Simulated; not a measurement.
BiOI (P4/nmm, No. 129), treated with PBEsol (PAW).

Numerical settings: plane-wave cutoff 520 eV, 8×8×4 k mesh (along the axes of the cell as run), Fermi–Dirac smearing 0.01 eV, scalar-relativistic PAW data made under PBE.

Cell (measured lattice):

```yaml
crystal:
  lattice:
    - [3.99399, 0.00000, 0.00000]
    - [0.00000, 3.99399, 0.00000]
    - [0.00000, 0.00000, 9.15486]
  atoms:
    - { symbol: Bi, position: [0.50000, 0.00000, 0.13358] }
    - { symbol: Bi, position: [0.00000, 0.50000, 0.86642] }
    - { symbol: O, position: [0.50000, 0.50000, 0.00000] }
    - { symbol: O, position: [0.00000, 0.00000, 0.00000] }
    - { symbol: I, position: [0.50000, 0.00000, 0.66586] }
    - { symbol: I, position: [0.00000, 0.50000, 0.33414] }
```

Problem. What does this level give for the band gap, smallest direct gap on the k points sampled and Γ–Γ gap?

Solution. 
- band gap: 1.48 eV
- smallest direct gap on the k points sampled: 1.76 eV
- Γ–Γ gap: 2.07 eV

Note: cell and atoms aren't relaxed at this level (largest force component 0.11 eV/Å, pressure -0.6 GPa).

Spin–orbit coupling is not included; with these elements it can move the gap by several tenths of an eV or more.

Static lattice: no zero-point or thermal effects.

Cost on a shared machine: roughly 80 core-seconds.

The program is a code for electronic structure.
